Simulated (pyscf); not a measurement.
`[BH2][PH2]` + `[H][H]` → `[PH3]` + `[BH3]` (four-centre exchange; singlet surface; B–P, H–H broken, H–P, B–H formed). PySCF, gas phase, ωB97X-D3(BJ)/def2-SVP geometries. Energies in kcal/mol from the separated reactants.

| level | barrier | reaction energy |
|---|---|---|
| ωB97X-D3(BJ)/def2-TZVP | [?] | [?] |
| PBE/def2-TZVP | 5.4 | +7.3 |
| B3LYP-D3(BJ)/def2-TZVP | 12.5 | +4.1 |
| M06-2X/def2-TZVP | [?] | +3.7 |
| ωB97M-D3(BJ)/def2-TZVP | 10.8 | +2.7 |
| HF/def2-TZVP | 30.1 | -4.1 |

**Question.** Fill in the missing entries.

**Answer.** 
- ωB97X-D3(BJ)/def2-TZVP, barrier: 12.3
- ωB97X-D3(BJ)/def2-TZVP, reaction energy: +4.4
- M06-2X/def2-TZVP, barrier: 12.2

At PBE this geometry lies under the product side: in single points on another level's saddle the reverse barrier vanishes, and the forward threshold there is about the reaction energy. The products may also form a dative adduct at BH₃; it and routes through it were not searched. At the saddle there is also a short B–H contact that neither side keeps. One saddle was located; it need not be the lowest between these sides.
